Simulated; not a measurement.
Molecular dynamics of C3H6N2O

Input file:

```yaml
crystal:
  periodic: [false, false, false]
  atoms:
    - { symbol: "N", position_ang: [-1.129672, -1.626928, 0.196545] }
    - { symbol: C, position_ang: [-0.991841, -0.261415, 0.534703] }
    - { symbol: C, position_ang: [0.176187, 0.34553, 0.098373] }
    - { symbol: "N", position_ang: [0.963299, -0.583875, -0.783741] }
    - { symbol: C, position_ang: [0.577604, 1.764186, 0.342114] }
    - { symbol: O, position_ang: [-0.040948, 2.603627, 1.070731] }
    - { symbol: H, position_ang: [-0.372875, -1.717919, -0.583699] }
    - { symbol: H, position_ang: [-2.112855, -1.906241, -0.077562] }
    - { symbol: H, position_ang: [-1.755478, 0.242163, 1.155462] }
    - { symbol: H, position_ang: [1.474526, 0.02427, -1.496415] }
    - { symbol: H, position_ang: [1.762572, -0.973279, -0.191381] }
    - { symbol: H, position_ang: [1.526381, 2.034881, -0.231031] }
magnetization:
  spin_polarized: true
basis:
  gaussian: { orbitals: STO-3G }
hamiltonian:
  xc: pbe
md:
  timestep: 0.5
  n_steps: 185
  ensemble: nvt_langevin
  temperature: 500.0
  initial_velocities: maxwell_boltzmann
  seed: 481545
  friction: 0.005
```

Command:

```bash
$ dft run input.yaml --threads 1 --pin off --max-ram 2048MiB --backend cpu --events-out ev --progress --plain --runs-dir out
```

It starts from a relaxed structure.

Output, in part (one step line in 4, the closing report, with atoms numbered from 0):

```
md step     0: t =     0.00 fs  T =   458.3 K  F+E_penalty+E_count = -8117.89940505 eV  E_kin = 0.710930 eV  (29 SCF iters)
md step     4: t =     2.00 fs  T =   267.3 K  F+E_penalty+E_count = -8117.58695027 eV  E_kin = 0.414557 eV  (31 SCF iters)
md step     8: t =     4.00 fs  T =   265.3 K  F+E_penalty+E_count = -8117.56739964 eV  E_kin = 0.411512 eV  (32 SCF iters)
md step    12: t =     6.00 fs  T =   152.6 K  F+E_penalty+E_count = -8117.41441546 eV  E_kin = 0.236685 eV  (33 SCF iters)
md step    16: t =     8.00 fs  T =   225.6 K  F+E_penalty+E_count = -8117.48737752 eV  E_kin = 0.349957 eV  (32 SCF iters)
md step    20: t =    10.00 fs  T =   392.8 K  F+E_penalty+E_count = -8117.69111938 eV  E_kin = 0.609263 eV  (32 SCF iters)
md step    24: t =    12.00 fs  T =   275.4 K  F+E_penalty+E_count = -8117.50480532 eV  E_kin = 0.427152 eV  (31 SCF iters)
md step    28: t =    14.00 fs  T =   324.3 K  F+E_penalty+E_count = -8117.58837105 eV  E_kin = 0.503007 eV  (33 SCF iters)
md step    32: t =    16.00 fs  T =   233.9 K  F+E_penalty+E_count = -8117.41570504 eV  E_kin = 0.362786 eV  (33 SCF iters)
md step    36: t =    18.00 fs  T =   284.5 K  F+E_penalty+E_count = -8117.50747618 eV  E_kin = 0.441334 eV  (32 SCF iters)
md step    40: t =    20.00 fs  T =   303.3 K  F+E_penalty+E_count = -8117.55516665 eV  E_kin = 0.470477 eV  (32 SCF iters)
md step    44: t =    22.00 fs  T =   252.1 K  F+E_penalty+E_count = -8117.43713958 eV  E_kin = 0.391011 eV  (32 SCF iters)
md step    48: t =    24.00 fs  T =   309.9 K  F+E_penalty+E_count = -8117.49981019 eV  E_kin = 0.480648 eV  (31 SCF iters)
md step    52: t =    26.00 fs  T =   268.8 K  F+E_penalty+E_count = -8117.45455223 eV  E_kin = 0.416931 eV  (33 SCF iters)
md step    56: t =    28.00 fs  T =   305.3 K  F+E_penalty+E_count = -8117.54461467 eV  E_kin = 0.473480 eV  (32 SCF iters)
md step    60: t =    30.00 fs  T =   256.2 K  F+E_penalty+E_count = -8117.46689402 eV  E_kin = 0.397458 eV  (33 SCF iters)
md step    64: t =    32.00 fs  T =   264.9 K  F+E_penalty+E_count = -8117.44763131 eV  E_kin = 0.410859 eV  (33 SCF iters)
md step    68: t =    34.00 fs  T =   249.6 K  F+E_penalty+E_count = -8117.41471992 eV  E_kin = 0.387144 eV  (33 SCF iters)
md step    72: t =    36.00 fs  T =   325.7 K  F+E_penalty+E_count = -8117.47111790 eV  E_kin = 0.505126 eV  (33 SCF iters)
md step    76: t =    38.00 fs  T =   323.1 K  F+E_penalty+E_count = -8117.47934966 eV  E_kin = 0.501185 eV  (30 SCF iters)
md step    80: t =    40.00 fs  T =   281.5 K  F+E_penalty+E_count = -8117.40580819 eV  E_kin = 0.436669 eV  (32 SCF iters)
md step    84: t =    42.00 fs  T =   285.1 K  F+E_penalty+E_count = -8117.40706023 eV  E_kin = 0.442189 eV  (32 SCF iters)
md step    88: t =    44.00 fs  T =   249.0 K  F+E_penalty+E_count = -8117.38228303 eV  E_kin = 0.386247 eV  (33 SCF iters)
md step    92: t =    46.00 fs  T =   308.2 K  F+E_penalty+E_count = -8117.49703948 eV  E_kin = 0.478096 eV  (33 SCF iters)
md step    96: t =    48.00 fs  T =   256.7 K  F+E_penalty+E_count = -8117.39214978 eV  E_kin = 0.398225 eV  (33 SCF iters)
md step   100: t =    50.00 fs  T =   259.0 K  F+E_penalty+E_count = -8117.38211121 eV  E_kin = 0.401804 eV  (34 SCF iters)
md step   104: t =    52.00 fs  T =   198.7 K  F+E_penalty+E_count = -8117.28386833 eV  E_kin = 0.308219 eV  (34 SCF iters)
md step   108: t =    54.00 fs  T =   301.4 K  F+E_penalty+E_count = -8117.42699680 eV  E_kin = 0.467500 eV  (33 SCF iters)
md step   112: t =    56.00 fs  T =   394.5 K  F+E_penalty+E_count = -8117.57502919 eV  E_kin = 0.611913 eV  (32 SCF iters)
md step   116: t =    58.00 fs  T =   335.5 K  F+E_penalty+E_count = -8117.48544387 eV  E_kin = 0.520339 eV  (33 SCF iters)
md step   120: t =    60.00 fs  T =   308.6 K  F+E_penalty+E_count = -8117.41890888 eV  E_kin = 0.478651 eV  (32 SCF iters)
md step   124: t =    62.00 fs  T =   203.9 K  F+E_penalty+E_count = -8117.22428270 eV  E_kin = 0.316224 eV  (33 SCF iters)
md step   128: t =    64.00 fs  T =   262.5 K  F+E_penalty+E_count = -8117.30696115 eV  E_kin = 0.407168 eV  (33 SCF iters)
md step   132: t =    66.00 fs  T =   346.8 K  F+E_penalty+E_count = -8117.39494655 eV  E_kin = 0.537940 eV  (29 SCF iters)
md step   136: t =    68.00 fs  T =   352.1 K  F+E_penalty+E_count = -8117.41525090 eV  E_kin = 0.546105 eV  (32 SCF iters)
md step   140: t =    70.00 fs  T =   354.4 K  F+E_penalty+E_count = -8117.46934783 eV  E_kin = 0.549738 eV  (33 SCF iters)
md step   144: t =    72.00 fs  T =   320.1 K  F+E_penalty+E_count = -8117.39383213 eV  E_kin = 0.496538 eV  (33 SCF iters)
md step   148: t =    74.00 fs  T =   374.9 K  F+E_penalty+E_count = -8117.50417747 eV  E_kin = 0.581554 eV  (33 SCF iters)
md step   152: t =    76.00 fs  T =   389.0 K  F+E_penalty+E_count = -8117.54684747 eV  E_kin = 0.603435 eV  (33 SCF iters)
md step   156: t =    78.00 fs  T =   420.6 K  F+E_penalty+E_count = -8117.58597752 eV  E_kin = 0.652455 eV  (32 SCF iters)
md step   160: t =    80.00 fs  T =   405.4 K  F+E_penalty+E_count = -8117.55132277 eV  E_kin = 0.628897 eV  (32 SCF iters)
md step   164: t =    82.00 fs  T =   321.7 K  F+E_penalty+E_count = -8117.44681071 eV  E_kin = 0.499031 eV  (32 SCF iters)
md step   168: t =    84.00 fs  T =   324.1 K  F+E_penalty+E_count = -8117.47432236 eV  E_kin = 0.502700 eV  (32 SCF iters)
md step   172: t =    86.00 fs  T =   256.3 K  F+E_penalty+E_count = -8117.36876552 eV  E_kin = 0.397621 eV  (32 SCF iters)
md step   176: t =    88.00 fs  T =   341.8 K  F+E_penalty+E_count = -8117.46398685 eV  E_kin = 0.530126 eV  (31 SCF iters)
md step   180: t =    90.00 fs  T =   357.4 K  F+E_penalty+E_count = -8117.48383311 eV  E_kin = 0.554309 eV  (32 SCF iters)
md step   184: t =    92.00 fs  T =   395.9 K  F+E_penalty+E_count = -8117.51041318 eV  E_kin = 0.614043 eV  (32 SCF iters)
md step   185: t =    92.50 fs  T =   399.5 K  F+E_penalty+E_count = -8117.53193734 eV  E_kin = 0.619642 eV  (31 SCF iters)
Total energy: -8117.53196091 eV, -298.3137973026 hartree
Atom 0 at    -1.439721    -1.421600     0.121818 Å, force     0.922689     0.990499     0.545801 eV/Å
Atom 1 at    -1.159281    -0.034856     0.266171 Å, force     1.980537    -0.373799    -0.828445 eV/Å
Atom 2 at     0.106298     0.459607    -0.127821 Å, force    -2.079171    -0.630317     1.831350 eV/Å
Atom 3 at     1.010602    -0.515680    -0.798895 Å, force     0.421116     0.980218    -0.676508 eV/Å
Atom 4 at     0.497888     1.817118     0.413664 Å, force    -0.557442     1.102746    -0.443424 eV/Å
Atom 5 at    -0.198196     2.663998     1.113424 Å, force     0.984152    -1.670763    -1.014010 eV/Å
Atom 6 at    -0.810590    -1.805769    -0.617302 Å, force     0.580705    -0.227465    -0.442910 eV/Å
Atom 7 at    -2.405036    -1.744447    -0.009884 Å, force    -1.437611    -0.029549    -0.096973 eV/Å
Atom 8 at    -1.786690     0.660879     0.823004 Å, force    -0.844678     0.015552     0.397816 eV/Å
Atom 9 at     1.774106     0.130553    -1.218078 Å, force    -0.244163    -0.544450     0.086110 eV/Å
Atom 10 at     1.564538    -1.019975    -0.035576 Å, force    -0.053439     0.015939     0.256300 eV/Å
Atom 11 at     1.506043     2.071859    -0.040594 Å, force     0.327303     0.371389     0.384893 eV/Å
Dipole moment:    -0.024542    -0.526221    -0.208107 e Å
```

The run went to its last step. The mean temperature of the second half is 35 % below the set value. A run of 0.092 ps of so small a system gives no equilibrium averages. Limits of this set-up: minimal basis.

The same pairs are bonded in the first frame and the last. Pairs count as bonded within 1.25 times the sum of covalent radii (0.12 Å more for H–H).

Last frame:

```xyz
12
Properties=species:S:1:pos:R:3
N -1.440 -1.422 0.122
C -1.159 -0.035 0.266
C 0.106 0.460 -0.128
N 1.011 -0.516 -0.799
C 0.498 1.817 0.414
O -0.198 2.664 1.113
H -0.811 -1.806 -0.617
H -2.405 -1.744 -0.010
H -1.787 0.661 0.823
H 1.774 0.131 -1.218
H 1.565 -1.020 -0.036
H 1.506 2.072 -0.041
```

The run took 10 min on 1 thread of Arm Neoverse V2 (shared host), peak memory 0.11 GiB.
